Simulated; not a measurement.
Program: an electronic-structure code. Geometries: PBE0-D4/def2-TZVP. ΔE: electronic, gas phase. CCSD(T)/CBS adds triple-zeta CCSD(T) − MP2 to the extrapolated MP2 energy (def2 sets, frozen cores). This one scheme is used for every species. DFT in def2-TZVPP. HSE06 is defined as in plane-wave codes. One conformer a species, not always the lowest.

Consider the cleavage of the P–Al bond: `[F][AlH][PH2]` + `CNC` → `CN(C)P` + `[F][AlH2]`.

| level | ΔE (kJ/mol) |
| --- | --- |
| PBE0-D4 | 73.4 |
| BLYP | 71.7 |
| HSE06 | 77.7 |
| BHLYP | 65.1 |
| CAM-B3LYP | 62.6 |
| CCSD/def2-SVP | 66.5 |
| CCSD(T)/def2-SVP | 65.4 |
| SCS-MP2/def2-TZVPP | 57.3 |

Question: What does CCSD(T)/CBS give? (Estimate.)

Answer: the program gave: +66.3 kJ/mol. The listed levels differ from it by 7.1, 5.4, 11.4, -1.2, -3.7, 0.2, -0.9, -9.0 kJ/mol.

Largest T1 diagnostic among the species: 0.014.

Leaving LDA and LC-ωPBE aside and taking each functional with its dispersion term where it has one, the values, not all of them listed here, spread over 16.1 kJ/mol, from CAM-B3LYP-D4 to PBE-D4. LDA lies −10.2 kJ/mol from PBE without D4. The D4 term adds −8.0 kJ/mol with B3LYP and −4.2 kJ/mol with PBE0; it sums over pairs of atoms, weighted by their polarisabilities, and B3LYP, whose exchange is more repulsive, gets the larger term.

B3LYP here is the variant with VWN-RPA as its local correlation; programs differ in this.

CCSD(T)/CBS has its own doubt, a few kJ/mol and more with outer-core shells, so smaller differences from it don't rank the levels.

Wall times of runs on species here (4 to 12 atoms): CCSD(T)/def2-SVP single point (4 runs), 0.15 to 3.1 s each; PBE-D4/def2-TZVPP single point (4 runs), 0.4 to 2.1 s each; B3LYP-D4/def2-TZVPP single point (4 runs), 0.45 to 3.6 s each; PBE0-D4/def2-TZVP vibrational analysis (4 runs), 3 s to 1.8 min each. They ran on 2 to 4 threads of Arm Neoverse V2 or Intel Xeon at 2.6 GHz (where recorded). Some hosts were shared with other jobs. The program was a development build.
